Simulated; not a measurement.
Mulliken charges of C$_{2}$HF$_{3}$, SMILES `FC=C(F)F` from PBE/def2-TZVPP (PBE0-D4/def2-TZVP geometry).

```csv
atom,x (Å),y (Å),z (Å),charge (e)
F1,-0.886,-0.776,1.312,-0.151
C2,-0.353,0.182,0.554,-0.008
C3,0.343,-0.121,-0.527,0.298
F4,0.578,-1.334,-0.955,-0.116
F5,0.885,0.787,-1.303,-0.124
H6,-0.525,1.198,0.873,0.101
```

Question: By hand: the dipole of these point charges (1 e Å = 4.8032 D).

Answer: Σ q r = (0.009, 0.258, 0.001) e Å, of length 0.258 e Å = 1.24 D.

Question: How does the dipole of the full density compare? (Estimate.)

Answer: the program gave: (-0.011, 0.224, 0.030) e Å, 1.09 D; the point charges give 1.14 times that, at 9° from its direction.

Point charges leave out the atoms' own dipoles, such as those of lone pairs, and Mulliken's split depends on the basis, so the close match here is no proof of good charges.

Wall times of runs on this molecule (6 atoms): PBE0-D4/def2-TZVPP single point, 1.4 s; PBE0-D4/def2-TZVP relaxation, 12 s; PBE0-D4/def2-TZVP vibrational analysis, 42 s. They ran on 2 threads (processor not recorded). The program was a development build.
